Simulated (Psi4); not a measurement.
The aim was a calculation of CH$_{3}$F, triplet, at the geometry of the source list (a higher spin typed on purpose: for a closed-shell molecule this is an excited state) with HF/3-21G (Psi4).

The Psi4 input:
```
memory 20 MB

molecule mol {
0 3
C 
F  1 1.363257
H  1 1.090780 2 108.062699
H  1 1.090820 3 110.845947 2 -118.235473
H  1 1.090856 3 110.846134 4 -123.527642
}

set {
  basis 3-21g
  reference uhf
}

energy('scf')
print_variables()
```

It wrote (shortened):

```
Traceback (most recent call last):
  File "psi4", line 357, in <module>
  File "site-packages/psi4/driver/inputparser.py", line 702, in process_input
  File "__init__.py", line 208, in sub
  File "site-packages/psi4/driver/inputparser.py", line 258, in process_memory_command
  File "site-packages/psi4/driver/p4util/util.py", line 215, in set_memory
psi4.driver.p4util.exceptions.ValidationError: set_memory(): Requested 19.1 MiB (20.0 MB); minimum 250 MiB (263 MB). Please, sir, I want some more.
```

Problem. What went wrong, and how is it mended?

Solution. The memory is far too small. The program stops before any SCF cycle: `psi4.driver.p4util.exceptions.ValidationError: set_memory(): Requested 19.1 MiB (20.0 MB); minimum 250 MiB (263 MB). Please, sir, I want some more.`. Mend: memory 2 GB.
```diff
-memory 20 MB
+memory 2 GB
```
The mended run converges to -137.89740 Eh.
